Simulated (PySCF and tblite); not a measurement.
The numbers below are computed, except where a source is named.
C4H10O, numbered as in [CH3:1][CH2:2][CH2:3][CH2:4][OH:5].

Free energies: PBE0-D3(BJ)/def2-TZVP (IEF-PCM, chloroform) on GFN2-xTB structures plus GFN2-xTB thermal terms, symmetry and mirror images included. Conformers within 2.5 kcal/mol (GFN2-xTB free energy) were kept, 6 at most. Codes: tblite and PySCF.

An NOE distance is ⟨r⁻⁶⟩^(−1/6) over all pairs of like atoms and, for the average, over conformers.

Torsions listed: C1–C2–C3–C4, C2–C3–C4–O5, C3–C4–O5–H5. Of a mirror pair one member is shown.

```csv
conformer,shape,weight %
1,"180°, 178°, 57°",33.2
2,"-176°, -69°, 59°",22.2
3,"176°, -61°, -55°",20.5
4,"-68°, -178°, 56°",9.5
```

Not shown: 2 more, 14.6 % in all.

Problem. Which H–H contacts under 3.5 Å would NOEs report (pairs on one atom left out) at 298.15 K?

Solution. 
```csv
pair,in 1 (Å),in 2 (Å),in 3 (Å),in 4 (Å),average (Å)
H4 ··· H5,2.51,2.51,2.52,2.52,2.51
H1 ··· H2,2.60,2.60,2.61,2.60,2.60
H3 ··· H4,2.68,2.56,2.57,2.68,2.62
H2 ··· H3,2.68,2.68,2.68,2.55,2.65
H3 ··· H5,2.62,3.13,2.69,2.58,2.71
H2 ··· H4,2.73,2.96,2.98,2.97,2.90
H1 ··· H3,2.90,2.90,2.91,3.15,2.95
H2 ··· H5,4.36,2.43,3.07,4.36,2.96
```

Longer pairs under the limit may be missing.

Problem. Which contact betrays a minor conformer?

Solution. H2 ··· H5: 4.36 Å in the leading conformer but 2.96 Å on average, because conformer 2 (22.2 %) brings it to 2.43 Å and r⁻⁶ weighs short distances heavily.

The cap on conformers cut off some of the population, so the set may be incomplete.

Cost: the run behind this (15 atoms in its input) needed 1.9 min on one thread of Intel Xeon 6975P-C. The host was shared with other jobs, which can slow a run.
